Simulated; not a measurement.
Input file:

```yaml
crystal:
  periodic: [false, false, false]
  atoms:
    - {symbol: Si, position_ang: [-0.133054, -0.072966, 0.469776]}
    - {symbol: B, position_ang: [0.040420, -0.072967, -1.476368]}
    - {symbol: H, position_ang: [0.661721, -1.279804, 0.875194]}
    - {symbol: H, position_ang: [2.612173, 4.095563, 1.870119]}
basis:
  gaussian: {orbitals: def2-mTZVP}
magnetization: {spin_polarized: false, initial_magnetization: 1}
correlation: {method: ccsd, electrons: outside_noble_gas}
scf: {lower_state_search: light}
output: {forces: true}
```

```sh
$ dft run in.yaml --threads 1 --pin off --events-out ev --progress --plain --max-ram 2393MiB
```

Log:

```
428 factors; integrals over basis functions are off by at most 1.4e-3 eV
mean field evaluation 1: about -8549.2042 eV, gradient 1.6e1 eV
mean field evaluation 2: about -8549.2057 eV, gradient 1.6e1 eV
mean field evaluation 4: about -8555.5433 eV, gradient 8.9e0 eV
mean field evaluation 8: about -8556.5618 eV, gradient 1.5e0 eV
mean field evaluation 16: about -8556.5876 eV, gradient 2.2e-1 eV
mean field evaluation 32: about -8556.1290 eV, gradient 6.1e0 eV
mean field evaluation 64: about -8557.3139 eV, gradient 7.0e-2 eV
mean field evaluation 96: about -8553.9601 eV, gradient 5.1e0 eV
mean field evaluation 128: about -8556.5797 eV, gradient 2.1e-3 eV
mean field evaluation 160: about -8557.0353 eV, gradient 4.1e0 eV
...
cycle   3  -5.41456293 eV  change   -5.5e-6 eV  update   6.6e-6
cycle   4  -5.41456599 eV  change   -3.1e-6 eV  update   5.4e-6
cycle   5  -5.41456305 eV  change    2.9e-6 eV  update   4.0e-6
cycle   6  -5.41456097 eV  change    2.1e-6 eV  update   3.1e-6
cycle   7  -5.41455930 eV  change    1.7e-6 eV  update   2.3e-6
cycle   8  -5.41455873 eV  change    5.7e-7 eV  update   2.0e-6
cycle   9  -5.41455804 eV  change    6.9e-7 eV  update   1.6e-6
cycle  10  -5.41455847 eV  change   -4.3e-7 eV  update   1.4e-6
cycle  11  -5.41455875 eV  change   -2.8e-7 eV  update   1.2e-6
cycle  12  -5.41455892 eV  change   -1.7e-7 eV  update   1.0e-6
WARN: the results are in doubt because among natural orbitals full CI differs from the method by -0.097 eV
the calculation of the forces begins
Total energy: -8561.99430550 eV, -314.6474871990 hartree
Atom 0 at    -0.133054    -0.072966     0.469776 Å, force     0.014681     0.144610    -1.283309 eV/Å
Atom 1 at     0.040420    -0.072967    -1.476368 Å, force    -0.110925     0.001538     1.231471 eV/Å
Atom 2 at     0.661721    -1.279804     0.875194 Å, force     0.096095    -0.146426     0.051728 eV/Å
Atom 3 at     2.612173     4.095563     1.870119 Å, force     0.000149     0.000278     0.000110 eV/Å
Dipole moment:    -0.069022     0.084744     0.116575 e Å
In doubt: among natural orbitals full CI differs from the method by -0.097 eV
```

Forces (eV/Å):
```
Si   0.015  0.145 -1.283
B   -0.111  0.002  1.231
H    0.096 -0.146  0.052
H    0.000  0.000  0.000
```

Ran on 1 thread of Arm Neoverse V1, shared host: 9 s wall, 0.19 GiB peak host memory.
